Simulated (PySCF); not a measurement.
Gas-phase reaction: 2 C5H6 (cyclopentadiene) → 2 C2H3 (vinyl) + C6H6

Computed with PySCF (xtb for GFN2) and rigid-rotor harmonic-oscillator thermochemistry at 1 bar. 'Table' is the NASA 1993 thermochemical table (part measured, part estimated). † marks an energy on the PBE0/def2-TZVP geometry and frequencies; other levels use their own. Open shells (unrestricted): C2H3 (vinyl) (multiplicity 2); the rest are closed-shell singlets. GFN2 has no spin-polarisation term. B3LYP is the form with VWN-RPA correlation. The table's entry may be an old estimate for C5H6 (cyclopentadiene), C2H3 (vinyl) (not checked at source). Warning, point group unlike the PBE0 one: C5H6 (cyclopentadiene) (GFN2-xTB).

```json
[
 {"level": "table", "ΔH°(298 K), kJ": "413.8"},
 {"level": "B3LYP/def2-TZVP†", "ΔH°(298 K), kJ": "(withheld)"},
 {"level": "BLYP/def2-TZVP†", "ΔH°(298 K), kJ": "(withheld)"},
 {"level": "GFN2-xTB", "ΔH°(298 K), kJ": "562.9"},
 {"level": "PBE/def2-SVP", "ΔH°(298 K), kJ": "414.2"},
 {"level": "LDA/def2-TZVP†", "ΔH°(298 K), kJ": "(withheld)"}
]
```

Question: Some entries are withheld; supply them.

Answer: 
- B3LYP/def2-TZVP†, ΔH°(298 K), kJ: 352.8
- BLYP/def2-TZVP†, ΔH°(298 K), kJ: 332.8
- LDA/def2-TZVP†, ΔH°(298 K), kJ: 498.6
